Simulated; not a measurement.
A run for the program: R-CCSD(T)/aug-cc-pVDZ on H2O (SMILES O) with ghost functions, monomers drawn apart or pushed together.

Input:
```yaml
crystal:
  periodic: [false, false, false]
  atoms:
    - {symbol: O, position_ang: [0.14487543, -0.00836163, -0.15266882]}
    - {symbol: H, position_ang: [-0.32316554, -0.70630735, -0.62397733]}
    - {symbol: H, position_ang: [-0.14574739, 0.81884071, -0.55223325]}
basis:
  gaussian:
    orbitals: aug-cc-pVDZ
    ghost_atoms:
      - {symbol: C, position_ang: [0.64660131, -0.26440036, 3.72641461]}
      - {symbol: O, position_ang: [-0.51964812, -0.07625397, 2.94815673]}
      - {symbol: H, position_ang: [1.14860591, -1.21383420, 3.50236526]}
      - {symbol: H, position_ang: [0.34285496, -0.28005323, 4.77354147]}
      - {symbol: H, position_ang: [1.37206763, 0.54778208, 3.59345524]}
      - {symbol: H, position_ang: [-0.26636478, -0.06177803, 2.01263231]}
magnetization: {spin_polarized: false}
correlation: {method: ccsd_t, electrons: outside_noble_gas}
scf: {lower_state_search: off}
```

Question: What total energy does the run end on?

Answer: -76.2746 hartree (reference determinant -76.0412, T1 diagnostic 0.012).

Question: How many basis functions does it have, and what does it roughly cost on one machine?

Answer: 123 functions; around 12 core-seconds (rough).
